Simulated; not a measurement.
I need an active-space calculation of H5PSi, SMILES [SiH3]P. Use the program's Python interface. Use (for the species named): Hartree-Fock, def2-SVP basis, multiplicity 1.

```xyz
7

Si   -0.6408   -0.3615   -0.3959
P     1.0613   -0.0091    1.0077
H    -1.8255   -0.6029    0.4263
H    -0.2989   -1.5443   -1.1846
H    -0.8905    0.7689   -1.2937
H     0.6647    1.2602    1.3871
H     1.9298    0.4888    0.0531
```

`cas_h5psi.py`
```python
"""Active-space calculation on H5PSi."""

import dft as az


def main() -> None:
    geometry_ang = [
        ("Si", (-0.6408, -0.3615, -0.3959)),
        ("P", (1.0613, -0.0091, 1.0077)),
        ("H", (-1.8255, -0.6029, 0.4263)),
        ("H", (-0.2989, -1.5443, -1.1846)),
        ("H", (-0.8905, 0.7689, -1.2937)),
        ("H", (0.6647, 1.2602, 1.3871)),
        ("H", (1.9298, 0.4888, 0.0531)),
    ]
    geometry = az.Crystal.molecule()
    for symbol, xyz in geometry_ang:
        geometry = geometry.atom(symbol, xyz)

    calculation = (
        geometry.calculation()
        .basis(gaussian="def2-SVP")
        .correlation(active_electrons=6, active_orbitals=6)  # correlation on top of the mean field
    )
    for method in [None, "sc_nevpt2"]:
        data = (calculation if method is None else calculation.correlation(method)).run().report
        space = data["configurations"]
        state = space["states"][0]
        print(method or "casscf", f"total {data['free_energy_ev'] / 27.211386246:.6f} Ha, active-space state {state['energy']['hartree']:.6f} Ha, mean field {data['reference_energy_ev'] / 27.211386246:.6f} Ha")
        print("  determinants", state["n_determinants"], " natural occupations", [round(n, 3) for n in space["natural_occupations"]])


if __name__ == "__main__":
    main()
```

Running `python cas_h5psi.py` prints:
```text
casscf total -632.413520 Ha, active-space state -632.413520 Ha, mean field -632.373190 Ha
  determinants 400  natural occupations [1.988, 1.986, 1.958, 0.027, 0.027, 0.013]
sc_nevpt2 total -632.606509 Ha, active-space state -632.413444 Ha, mean field -632.373190 Ha
  determinants 400  natural occupations [1.988, 1.986, 1.958, 0.027, 0.027, 0.013]
```

Notes:
- Total energies depend on the basis set; only differences at equal settings carry meaning.
- The geometry is a force-field or estimated start, not a minimum of this method, and the basis set is short of its limit. The active space starts as a window about the frontier orbitals and is then optimised, not chosen by chemistry.
- Finished in 7.4 s on 1 thread of Arm Neoverse V2, on a shared host, peak memory 0.18 GiB.

(Lines on the test bed's own set-up are left out of the output.)
